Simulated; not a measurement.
System: bcc Mo. Method: PBE (plane waves, PAW).

A relaxed, unreconstructed slab of the (210) face has 20 atoms, two equal faces of 22.343 Å² each and an energy of -99111.7401 eV. A bulk cell of 10 atoms with the same orientation and in-plane k mesh has -49560.2253 eV. Energies are extrapolated to zero smearing.

Settings: plane-wave cutoff 500 eV, 18×8×1 k mesh (along the axes of the cell as run), Fermi–Dirac smearing 0.1 eV, scalar-relativistic PAW data made under PBE.

Worked out: γ = (E_slab − N E_bulk per atom)/2A = [-99111.7401 − 20 × (-49560.2253/10)]/(2 × 22.343) = 0.1949 eV/Å². With 16.022 J/m² per eV/Å² this is 3.12 J/m², or 4.36 eV per surface cell and face.

The program is an electronic-structure code.
